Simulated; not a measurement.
The input, for the program:

```yaml
crystal:
  periodic: [false, false, false]
  atoms:
    - {symbol: Ge, position_ang: [-0.000115, 0.001784, 0.240328]}
    - {symbol: B, position_ang: [0.030064, -0.014356, -1.812222]}
    - {symbol: H, position_ang: [0.697387, 1.297185, 0.803946]}
    - {symbol: H, position_ang: [-1.563966, -0.017956, 0.531516]}
    - {symbol: H, position_ang: [0.552381, -1.253836, 0.782258]}
basis:
  gaussian: {orbitals: 6-31G}
magnetization: {spin_polarized: false, initial_magnetization: 2}
correlation: {method: fic_mrcisd_q, electrons: valence, active_space: {window: {electrons: 4, orbitals: 4}, places: [1, 2]}}
```

```sh
$ dft run in.yaml --threads 1 --pin off --events-out ev --progress --plain --max-ram 2393MiB
```

Question: What does the program do with this input?

Answer: Refused. The input was made wrong on purpose (two definitions of the active space), so the run isn't a sound calculation of what was asked.
```
Error: invalid value for `correlation.active_space`: name one of window, places and ras
```

Cost: the run behind this (5 atoms in its input) lasted 0.03 s of wall time on one thread of Arm Neoverse V1. The host was shared with other jobs. The program was a development build.
